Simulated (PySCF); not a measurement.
Electrostatic solvation of a mixed set.

All values: CAM-B3LYP/def2-SVPD (PySCF, non-relativistic), each on one gas-phase PBE0-D3(BJ)/def2-SVP geometry that isn't relaxed in the solvent. The solvent is an IEF-PCM continuum (cavity from Bondi-type radii × 1.2). The model holds no explicit solvent molecules, cavitation or dispersion.

**Question.** Order them by E(solvent) − E(gas) in benzene (ε = 2.271), most negative first (kJ/mol).
A. `[SH:1][CH:2]1[CH2:3][CH2:4]1` with H–S1–C2–C3 -36°
B. `[O:1]=[CH:2][CH:3]1[S:4][CH2:5][CH2:6][S:7]1` with O1–C2–C3–S4 -25°, C2–C3–S4–C5 95°, C3–S4–C5–C6 -13°, S4–C5–C6–S7 42°, C5–C6–S7–C3 -50°
C. `[O:1]=[C:2]([F:3])[C:4](=[O:5])[F:6]` with O1–C2–C4–O5 180°

**Answer.** B (-14.8), C (-7.7), A (-6.7).

| SMILES | charge | ΔE (kJ/mol) | polarisation term (kJ/mol) | HOMO shift (eV) | dipole gas (D) | dipole solvent (D) | atoms | lowest singlet, gas (eV) | lowest singlet, solvent (eV) |
| --- | --- | --- | --- | --- | --- | --- | --- | --- | --- |
| O=CC1SCCS1 | 0 | -14.8 | -16.0 | +0.03 | 1.91 | 2.20 | 13 | 4.21 | 4.24 |
| O=C(F)C(=O)F | 0 | -7.7 | -8.1 | +0.08 | 0.00 | 0.00 | 6 | 4.46 | 4.51 |
| SC1CC1 | 0 | -6.7 | -7.1 | -0.01 | 1.66 | 1.91 | 10 | 5.22 | 5.30 |

The polarisation term is half the interaction of the solute with the induced surface charges. Singlets are vertical TDDFT energies (frozen core, non-equilibrium response), the lowest in each medium.

Timing: 6 timed runs behind this (TDDFT CAM-B3LYP/def2-SVPD; inputs of 6 to 13 atoms) needed 8.7 to 79 s of wall time each (median 18 s), on one thread (processor not recorded).
